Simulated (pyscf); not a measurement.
Optimised with ωB97X-D3(BJ)/def2-SVP in PySCF.

Problem. PBE/def2-TZVP puts the barrier of H₃C–SnH₃ + methyl (CH₃•) → •H₂C–SnH₃ + methane (CH₄) (hydrogen abstraction; doublet surface; C–H broken, C–H formed) at 0.37 eV and the reaction energy at -0.13 eV, from the separated reactants. What do B3LYP-D3(BJ)/def2-TZVP, M06-2X/def2-TZVP, ωB97M-D3(BJ)/def2-TZVP give on the same structures?

Solution. B3LYP-D3(BJ): ΔE‡ = 0.51 eV, ΔE = -0.12 eV; M06-2X: ΔE‡ = 0.63 eV, ΔE = -0.12 eV; ωB97M-D3(BJ): ΔE‡ = 0.65 eV, ΔE = -0.10 eV. PBE's barrier lies under all of them, least under B3LYP-D3(BJ)'s and most under ωB97M-D3(BJ)'s. Its reaction energy is slightly more negative than all of theirs. Low barriers are usual for a GGA, whose delocalisation error favours stretched bonds. The same reactants have a lower exit, to H₃C–SnH₂• + CH₄ (barrier +0.14 eV at ωB97M-D3(BJ)/def2-TZVP, against +0.65 eV here). •H₂C–SnH₃ lies 1.33 eV over its isomer H₃C–SnH₂• (electronic energy, ωB97M-D3(BJ)/def2-TZVP). One saddle was located; it need not be the lowest between these sides. The angle at the transferred H is 179°. Elements past Kr carry the def2 core potentials, without spin-orbit coupling.
